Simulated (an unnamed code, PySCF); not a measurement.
System: C3H7O, net charge 0, doublet state. SMILES: [C](C)(O)C
Coordinates optimised at B3LYP-D3(BJ)/def2-TZVP (unnamed code):
```
C
O 1 1.3812
H 2 0.9638 1 109.39
C 1 1.4846 2 112.25 3 -175.41
H 4 1.0905 1 110.72 2 -167.72
H 4 1.0913 5 108.66 1 -121.87
H 4 1.1024 5 107.54 6 -115.68
C 1 1.4890 2 116.84 3 -28.61
H 8 1.0904 1 110.83 2 170.65
H 8 1.0950 9 107.59 1 122.31
H 8 1.1033 9 107.43 10 115.06
```
Charge 0, spin multiplicity 2.

Property: size of the dipole moment, in D. Terms: dispersion terms only where a functional's name holds one; non-relativistic; no spin-orbit coupling; six Cartesian d functions in 6-31G* and its kin unless marked 5d; UHF or UKS for open shells. Ab initio and DFT rows: single points at B3LYP-D3(BJ) geometries (unnamed code).

```json
[
 {"level": "SVWN5/6-31G*", "program": "unnamed code", "size of the dipole moment (D)": "1.42"},
 {"level": "PBE/6-31G*", "program": "unnamed code", "size of the dipole moment (D)": "1.37"},
 {"level": "PBE/def2-SVP", "program": "unnamed code", "size of the dipole moment (D)": "1.35"},
 {"level": "BP86/def2-SVP", "program": "PySCF", "size of the dipole moment (D)": "1.35"},
 {"level": "BP86/6-31G* (5d)", "program": "PySCF", "size of the dipole moment (D)": "1.38"},
 {"level": "B3PW91/6-31G* (5d)", "program": "PySCF", "size of the dipole moment (D)": "1.46"}
]
```

No value to compare with is used here. The 6 habitual levels span 1.35 (PBE/def2-SVP) to 1.46 D (B3PW91/6-31G* (5d)).

The levels are drawn from those run, B3LYP/6-31G* more often than the rest, none by its result; runs whose electronic state is in doubt are left out.
